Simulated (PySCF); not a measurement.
## Functional dependence of a UV spectrum

C4H9Cl.
InChI=1S/C4H9Cl/c1-3-4(2)5/h4H,3H2,1-2H3/t4-/m0/s1

Linear-response calculations in the def2-SVPD basis (PySCF; singlets by full response, triplets Tamm–Dancoff, core orbitals frozen in the response; HF means time-dependent Hartree–Fock). 'Strongest' is the level of largest summed f among the singlets computed (10 roots, of which the last may lack a degenerate partner); it can jump between rows when another state enters that window. S1 is the lowest singlet of each run and needn't be the same state throughout; f(S1) is that of one state. One conformer (not necessarily the lowest) at the PBE0-D3(BJ)/def2-SVP geometry, without solvent, vibrations or thermal averaging.

```json
{"functional": "LDA", "kind": "LDA", "S1 (eV)": "6.82", "f(S1)": "0.000", "strongest (eV)": "7.74", "T1 (eV)": "6.27", "HOMO (eV)": "-7.02", "gap (eV)": "6.50", "ionisation energy, ΔSCF (eV)": "10.30"}
{"functional": "PBE", "kind": "GGA", "S1 (eV)": "6.86", "f(S1)": "0.002", "strongest (eV)": "8.11", "T1 (eV)": "6.24", "HOMO (eV)": "-6.93", "gap (eV)": "6.57", "ionisation energy, ΔSCF (eV)": "10.20"}
{"functional": "B3LYP", "kind": "global hybrid, 20% exact exchange", "S1 (eV)": "7.16", "f(S1)": "0.002", "strongest (eV)": "8.71", "T1 (eV)": "6.52", "HOMO (eV)": "-8.06", "gap (eV)": "8.45", "ionisation energy, ΔSCF (eV)": "10.59"}
{"functional": "PBE0", "kind": "global hybrid, 25% exact exchange", "S1 (eV)": "7.30", "f(S1)": "0.002", "strongest (eV)": "9.01", "T1 (eV)": "6.59", "HOMO (eV)": "-8.31", "gap (eV)": "8.98", "ionisation energy, ΔSCF (eV)": "10.60"}
{"functional": "BHandHLYP", "kind": "global hybrid, 50% exact exchange", "S1 (eV)": "7.62", "f(S1)": "0.002", "strongest (eV)": "9.24", "T1 (eV)": "6.91", "HOMO (eV)": "-9.59", "gap (eV)": "10.77", "ionisation energy, ΔSCF (eV)": "not settled"}
{"functional": "CAM-B3LYP", "kind": "range-separated hybrid", "S1 (eV)": "7.34", "f(S1)": "0.002", "strongest (eV)": "8.94", "T1 (eV)": "6.67", "HOMO (eV)": "-9.72", "gap (eV)": "11.06", "ionisation energy, ΔSCF (eV)": "10.78"}
{"functional": "wB97X-D", "kind": "range-separated hybrid", "S1 (eV)": "7.40", "f(S1)": "0.002", "strongest (eV)": "9.18", "T1 (eV)": "6.76", "HOMO (eV)": "-10.21", "gap (eV)": "12.54", "ionisation energy, ΔSCF (eV)": "10.76"}
{"functional": "LC-wPBE", "kind": "range-separated hybrid", "S1 (eV)": "7.56", "f(S1)": "0.001", "strongest (eV)": "9.68", "T1 (eV)": "6.79", "HOMO (eV)": "-11.14", "gap (eV)": "13.57", "ionisation energy, ΔSCF (eV)": "10.92"}
{"functional": "HF", "kind": "Hartree–Fock", "S1 (eV)": "8.32", "f(S1)": "0.002", "strongest (eV)": "10.21", "T1 (eV)": "7.46", "HOMO (eV)": "-11.61", "gap (eV)": "14.30", "ionisation energy, ΔSCF (eV)": "not settled"}
```

S1 runs from 6.82 eV (LDA) to 8.32 eV (HF), a spread of 1.50 eV, while the orbital gap spreads over 7.8 eV. Along PBE (0%), B3LYP (20%), PBE0 (25%), BHandHLYP (50%), HF (100%) S1 rises with the share of exact exchange. −ε(HOMO) comes closest to its own ΔSCF ionisation energy with LC-wPBE (+0.22 eV) and misses most with PBE (-3.28 eV). 'Not settled' means that the ion's SCF failed to converge or may have ended in another state than the lowest.

Time and hardware: 9 timed runs behind this (inputs of 14 atoms) needed 17 to 98 s of wall time each (median 79 s), on one thread (processor not recorded). Of these: TDDFT HF/def2-SVPD, 17 s; TDDFT PBE0/def2-SVPD, 73 s; TDDFT PBE/def2-SVPD, 75 s; TDDFT BHandHLYP/def2-SVPD, 83 s; TDDFT CAM-B3LYP/def2-SVPD, 87 s; TDDFT B3LYP/def2-SVPD, 98 s. Each time covers all that its run computed.
